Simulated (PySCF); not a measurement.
**Level sweep**

Compound: 4-methyl-1-pentene, C6H12.
Bonds: C1–C2 (double), C2–C3, C3–C4, C4–C5, C4–C6. Hydrogens: H7, H8 on C1; H9 on C2; H10, H11 on C3; H12 on C4; H13, H14, H15 on C5; H16, H17, H18 on C6.

PySCF, dipoles from the SCF density, polarisabilities from static response with core orbitals frozen. The structure is a single PBE0-D3(BJ)/def2-SVP conformer in the gas phase; no vibrational or solvent corrections.

**Question.** Compare the levels for these properties.

**Answer.** 

```tsv
level	μ (D)	α (Å³)	anisotropy (Å³)
CAM-B3LYP/def2-SVPD	0.390	11.21	3.61
wB97X-D/def2-SVPD	0.395	11.23	3.60
LC-wPBE/def2-SVPD	0.381	10.91	3.50
PBE0/6-31G*	0.327	9.45	3.93
PBE0/6-31+G*	0.399	10.72	3.71
PBE0/def2-SVP	0.367	9.93	3.83
PBE0/aug-cc-pVDZ	0.418	11.58	3.80
PBE0/def2-TZVP	0.402	11.07	3.89
```

The anisotropy is √(½[(α1 − α2)² + (α2 − α3)² + (α3 − α1)²]). The dipole runs from 0.33 D (PBE0/6-31G*) to 0.42 D (PBE0/aug-cc-pVDZ). No reference polarisability is at hand; against PBE0 in the largest diffuse basis at hand (aug-cc-pVDZ) the other PBE0 rows deviate by 6-31G* -18%, 6-31+G* -7%, def2-SVP -14%, def2-TZVP -4%. With PBE0 the polarisability is 10.15 Å³ without diffuse functions (mean of 6-31G*, def2-SVP and def2-TZVP) and 11.15 Å³ with them (mean of 6-31+G* and aug-cc-pVDZ).

Time and hardware: 8 timed runs behind this (inputs of 18 atoms) took 19 s to 2.2 min of wall time each (median 54 s), on one thread of Arm Neoverse V1 or Intel Xeon Platinum 8259CL. Among them: TDDFT PBE0/6-31+G*, 19 s; TDDFT PBE0/def2-SVP, 35 s; TDDFT wB97X-D/def2-SVPD, 74 s; TDDFT LC-wPBE/def2-SVPD, 2.2 min. This isn't a like-for-like benchmark. The hosts were shared, so the times are rough.
